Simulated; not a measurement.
# What a trial cell of Cd₃Se relaxes into

Level of theory: DFT PBE, scalar-relativistic, plane waves, PAW.

Cd₃Se was placed on the anti-AlF3 structure type (R-3c, No. 167), with Se in place of Al, Cd in place of F, at a guessed volume.

The final relaxation ran on this input, with the default PAW datasets:

```yaml
crystal:
  lattice:
    - [3.3823329595, 1.9527908447, 5.1887590733]
    - [-3.3823329595, 1.9527908447, 5.1887590733]
    - [0.0, -3.9055816893, 5.1887590733]
  atoms:
    - { symbol: Cd, position: [0.0057485887, 0.4942514113, 0.75] }
    - { symbol: Cd, position: [0.75, 0.0057485887, 0.4942514113] }
    - { symbol: Cd, position: [0.4942514113, 0.75, 0.0057485887] }
    - { symbol: Cd, position: [0.9942514113, 0.5057485887, 0.25] }
    - { symbol: Cd, position: [0.25, 0.9942514113, 0.5057485887] }
    - { symbol: Cd, position: [0.5057485887, 0.25, 0.9942514113] }
    - { symbol: Se, position: [0.5, 0.5, 0.5] }
    - { symbol: Se, position: [0.0, 0.0, 0.0] }
basis:
  ecutwfc: 420
kpoints:
  mp_grid: { grid: [6, 6, 6] }
hamiltonian:
  xc: pbe
scf:
  occupations: { method: gaussian, width: 0.1 }
output:
  forces: true
  stress: true
  eigenvalues: true
relax:
  adjacent_minimum: "off"
  f_tol: 0.01
  max_steps: 80
  cell: { stress_tol: 0.05 }
```

Launched as:

```bash
dft run input.yaml --threads 1 --pin off --max-ram 2560MiB --backend cpu --events-out ev --progress --plain --runs-dir out
```

The run took 120 s on 1 thread of Intel(R) Xeon(R) 6975P-C (Granite Rapids), with other jobs on the host, peak memory 0.8 GiB.

End of the output:

```
SCF converged after 6 iterations
Free energy (F): -60465.663568 eV
Harris-Foulkes:  -60465.663568 eV  (|F-HF|=8.73e-11)
Internal energy: -60465.641579 eV  (E = F + TS)
E sigma→0 (E₀):  -60465.652573 eV
Entropy (-TS):   -0.021989 eV (-2.749 meV/atom)
Fermi energy:    10.959575 eV
--- Per-component energies (eV) ---
  E_band       = -3461.005762
  E_kinetic    = 3263.694893
  E_local      = -24406.847103  (includes V_loc(G=0)·N_el)
  E_nonlocal   = -995.643686
  E_hartree    = 11501.337278
  E_xc         = -1267.622332
  E_vxc        = -1524.354247  (∫ρ·V_xc dr)
  E_paw        = -28319.515056  (= ΣΔE_a)
  E_vpaw       = -2800.529202  (= ΣTr[D̂ρ^β])
  E_aug_tail   = -0.001094  (compensation charges beyond the density's cutoff)
  E_ewald      = -20241.044479
  E_smearing   = -0.021989  (= −TS)
  E_closure    =  0.000000  (closes the sum)
  Σ components = -60465.663568   (vs F -60465.663568, Δ=0.00e0)
--- Forces (eV/Å), atoms counted from 1 ---
  atom   1  Cd     0.00071848     0.00000000     0.00000000
  atom   2  Cd    -0.00035924     0.00062222     0.00000000
  atom   3  Cd    -0.00035924    -0.00062222     0.00000000
  atom   4  Cd    -0.00071848     0.00000000     0.00000000
  atom   5  Cd     0.00035924    -0.00062222     0.00000000
  atom   6  Cd     0.00035924     0.00062222     0.00000000
  atom   7  Se     0.00000000     0.00000000     0.00000000
  atom   8  Se     0.00000000     0.00000000     0.00000000
  max |Σ_I F_I| component: 9.22e-18 eV/Å
--- Stress (GPa, compression-positive) ---
        0.016715       0.000000       0.000000
        0.000000       0.016715       0.000000
        0.000000       0.000000       0.013183
  P = ⅓ Tr σ = 0.0155 GPa (0.155 kbar)
--- Relaxed structure (6 steps of the walk, 5 accepted, 1 SCFs on fresh bases) ---
  F+E_penalty+E_count = -60465.66356788 eV   max|allowed force component| = 7.185e-4 eV/Å   (the final SCF, on the basis selected at the relaxed cell)
  cell:  # Å, volume = 202.7175 Å³
    - [3.426092, 1.978055, 4.985430]
    - [-3.426092, 1.978055, 4.985430]
    - [0.000000, -3.956110, 4.985430]
  atoms:
    - { symbol: Cd, position: [0.003555, 0.496445, 0.75] }
    - { symbol: Cd, position: [0.75, 0.003555, 0.496445] }
    - { symbol: Cd, position: [0.496445, 0.750000, 0.003555] }
    - { symbol: Cd, position: [0.996445, 0.503555, 0.250000] }
    - { symbol: Cd, position: [0.250000, 0.996445, 0.503555] }
    - { symbol: Cd, position: [0.503555, 0.250000, 0.996445] }
    - { symbol: Se, position: [0.5, 0.5, 0.5] }
    - { symbol: Se, position: [0.000000, 0.000000, 0.000000] }
```

Absolute energies hang on the potentials; compare differences alone.

The result has space group R-3c (No. 167). Around Cd lie 2 Se at 2.88 Å, 4 Cd at 3.01–3.18 Å and 4 Cd at 3.60 Å; Se has 6 Cd at 2.88 Å.

Against the elements it lies at -0.10 eV/atom. Formation energies are uncorrected and refer to the elements' standard structures at the same level.

The k mesh leaves about 4 meV/atom of noise in metals.

A structure relaxed within its symmetry needn't be a true minimum.